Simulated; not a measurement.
Born–Oppenheimer molecular dynamics of BH3O (5 atoms, charge 0, multiplicity 1). It starts at the highest image of a converged band. Of that band: Neighbouring images differ by up to 1.5 eV, so the band resolves the path poorly. A vibrational analysis at the climbing image gives one clearly imaginary mode, 897i cm⁻¹: a first-order saddle point.

Computed with RKS PBE-D4/cc-pVDZ.

```json
{
  "ensemble": "NVE (velocity Verlet)",
  "time step": "0.5 fs",
  "steps asked": "200",
  "starting velocities drawn for": "300 K",
  "seed": "10245"
}
```

Frames 5 fs apart, positions in Å, forces in eV/Å.

Velocities at 20 fs (Å/ps):

```
B -1.72 0.81 -6.72
O 2.19 2.24 0.94
H -0.22 -15.15 11.32
H -3.86 -23.71 29.90
H -12.26 -5.44 15.88
```

```xyz
5
Properties=species:S:1:pos:R:3:forces:R:3 time_fs=20 energy_less_start_eV=-0.038 T=398
B 0.047 0.051 -0.542 0.61 -0.07 -0.35
O 0.695 -0.412 0.963 -0.11 -0.05 0.14
H 0.233 0.021 1.723 0.17 -0.17 0.16
H 1.656 -0.227 1.032 -0.20 0.23 -0.12
H -1.111 -0.227 -0.197 -0.48 0.06 0.17
5
Properties=species:S:1:pos:R:3:forces:R:3 time_fs=25 energy_less_start_eV=0.002 T=295
B 0.040 0.052 -0.577 -0.52 -0.35 0.28
O 0.703 -0.401 0.969 0.20 0.01 0.48
H 0.246 -0.082 1.784 -0.13 -0.19 0.01
H 1.664 -0.312 1.160 -0.20 0.17 -0.45
H -1.170 -0.232 -0.119 0.64 0.35 -0.31
5
Properties=species:S:1:pos:R:3:forces:R:3 time_fs=30 energy_less_start_eV=-0.023 T=359
B 0.025 0.048 -0.607 0.26 -0.21 0.34
O 0.710 -0.390 0.983 -0.53 0.02 0.33
H 0.241 -0.230 1.842 0.00 -0.15 -0.23
H 1.657 -0.351 1.192 0.44 0.18 -0.29
H -1.118 -0.162 -0.102 -0.18 0.16 -0.15
5
Properties=species:S:1:pos:R:3:forces:R:3 time_fs=35 energy_less_start_eV=-0.031 T=380
B 0.016 0.038 -0.630 0.77 -0.11 0.36
O 0.714 -0.379 1.000 0.23 0.05 -0.39
H 0.235 -0.410 1.861 0.20 0.00 0.06
H 1.690 -0.350 1.149 -0.57 0.05 -0.09
H -1.107 -0.052 -0.116 -0.63 0.02 0.06
5
Properties=species:S:1:pos:R:3:forces:R:3 time_fs=40 energy_less_start_eV=-0.012 T=331
B 0.020 0.026 -0.643 -0.47 0.00 0.87
O 0.715 -0.367 1.013 -1.14 0.07 -0.47
H 0.279 -0.592 1.874 0.32 0.12 -0.15
H 1.675 -0.338 1.091 0.58 -0.09 0.12
H -1.201 0.061 -0.133 0.71 -0.10 -0.37
5
Properties=species:S:1:pos:R:3:forces:R:3 time_fs=45 energy_less_start_eV=-0.022 T=356
B 0.018 0.013 -0.639 0.28 0.10 0.39
O 0.707 -0.354 1.019 0.35 0.10 -0.20
H 0.385 -0.750 1.869 -0.08 0.13 -0.04
H 1.695 -0.347 1.048 -0.58 -0.13 -0.21
H -1.171 0.150 -0.218 0.03 -0.20 0.07
5
Properties=species:S:1:pos:R:3:forces:R:3 time_fs=50 energy_less_start_eV=0.010 T=275
B 0.022 0.003 -0.627 0.96 0.05 0.00
O 0.698 -0.340 1.023 -0.35 -0.08 0.19
H 0.476 -0.871 1.842 -0.31 0.25 -0.20
H 1.664 -0.383 0.956 0.35 -0.06 -0.38
H -1.141 0.195 -0.289 -0.64 -0.16 0.38
5
Properties=species:S:1:pos:R:3:forces:R:3 time_fs=55 energy_less_start_eV=-0.009 T=323
B 0.043 -0.005 -0.613 -0.62 0.26 0.28
O 0.688 -0.327 1.027 0.62 0.11 -0.33
H 0.498 -0.944 1.780 -0.27 0.02 0.03
H 1.643 -0.432 0.794 -0.45 -0.06 0.06
H -1.211 0.195 -0.285 0.73 -0.33 -0.05
5
Properties=species:S:1:pos:R:3:forces:R:3 time_fs=60 energy_less_start_eV=-0.046 T=418
B 0.054 -0.009 -0.593 -0.09 0.12 0.15
O 0.684 -0.312 1.028 0.19 0.08 -0.21
H 0.459 -1.000 1.712 -0.10 0.09 -0.14
H 1.563 -0.504 0.629 0.07 -0.16 0.21
H -1.154 0.125 -0.283 -0.07 -0.13 -0.01
5
Properties=species:S:1:pos:R:3:forces:R:3 time_fs=65 energy_less_start_eV=-0.033 T=385
B 0.065 -0.010 -0.570 0.34 0.05 -0.06
O 0.685 -0.296 1.026 0.51 -0.24 -0.19
H 0.388 -1.040 1.618 -0.20 0.11 -0.06
H 1.487 -0.603 0.519 0.02 0.09 0.27
H -1.121 0.022 -0.281 -0.68 -0.01 0.03
5
Properties=species:S:1:pos:R:3:forces:R:3 time_fs=70 energy_less_start_eV=0.001 T=298
B 0.078 -0.009 -0.548 -1.10 0.04 -0.05
O 0.692 -0.284 1.021 0.18 -0.64 0.01
H 0.275 -1.048 1.511 -0.12 0.28 0.06
H 1.424 -0.688 0.468 0.26 0.22 0.18
H -1.198 -0.081 -0.277 0.77 0.10 -0.20
5
Properties=species:S:1:pos:R:3:forces:R:3 time_fs=75 energy_less_start_eV=0.018 T=252
B 0.072 -0.008 -0.529 0.17 0.14 -0.52
O 0.701 -0.281 1.016 -0.32 -0.47 -0.06
H 0.140 -0.997 1.419 0.26 0.09 0.24
H 1.418 -0.724 0.460 0.07 0.15 0.18
H -1.143 -0.164 -0.309 -0.17 0.09 0.15
```

Of the whole run (100 fs, mean temperature of the second half 320 K): The conserved energy stayed within 0.072 meV per atom of its start (net change 0.028 meV per atom), so the integration is sound. A run of 0.1 ps of so small a system gives no equilibrium averages. The orbitals stay closed-shell, which can raise the energy where a bond breaks towards radicals; this wasn't checked here.

Time of the run: 100 s on 1 thread of Arm Neoverse V2, on a shared host, peak memory 0.078 GiB.
